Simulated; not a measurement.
Input (r2SCAN0/def2-TZVPD):

Input:
```yaml
crystal:
  periodic: [false, false, false]
  atoms:
    - {symbol: C, position_ang: [0.09243262, 0.69871992, -0.00992094]}
    - {symbol: C, position_ang: [1.35201846, 1.05337977, -0.01885512]}
    - {symbol: Cl, position_ang: [-0.73221915, -0.76094037, 0.01283470]}
    - {symbol: H, position_ang: [2.15719226, 0.32186446, -0.01136807]}
    - {symbol: H, position_ang: [1.62382678, 2.10152370, -0.03416548]}
basis:
  gaussian:
    orbitals: def2-TZVPD
hamiltonian:
  xc: {name: r2SCAN0}
magnetization: {spin_polarized: true, initial_magnetization: 1}
output: {forces: true}
```

End of the output:

```
Functional definition: r2SCAN0
integrals: 0.05 GiB planned
758 factors; their error is unknown
mean field: 0.62 GiB planned
mean field evaluation 1: about -14618.7361 eV, gradient 3.5e1 eV
mean field evaluation 2: about -14613.7757 eV, gradient 4.5e1 eV
mean field evaluation 4: about -14625.0570 eV, gradient 2.7e0 eV
mean field evaluation 8: about -14625.1025 eV, gradient 2.0e-1 eV
mean field evaluation 16: about -14625.1331 eV, gradient 3.1e-3 eV
mean field -14625.13309821 eV, -537.4637280880 hartree, gradient 4.2e-5 eV, S^2 0.777591; 0 other end points of the search recorded, 0 dependent functions left out
the calculation of the forces begins
reference -14625.13311384 eV, -537.4637286624 hartree; 16, 15 occupied and 122, 123 virtual orbitals, 758 factors
Total energy: -14625.13311384 eV, -537.4637286624 hartree
Atom 0 at     0.092433     0.698720    -0.009921 Å, force     0.046008    -0.191583     0.002491 eV/Å
Atom 1 at     1.352018     1.053380    -0.018855 Å, force    -0.044401    -0.081102     0.001260 eV/Å
Atom 2 at    -0.732219    -0.760940     0.012835 Å, force     0.215891     0.316976    -0.005060 eV/Å
Atom 3 at     2.157192     0.321864    -0.011368 Å, force    -0.136815     0.072900    -0.000564 eV/Å
Atom 4 at     1.623827     2.101524    -0.034165 Å, force    -0.080683    -0.117190     0.001873 eV/Å
Dipole moment:     0.196403     0.040073    -0.001183 e Å
```
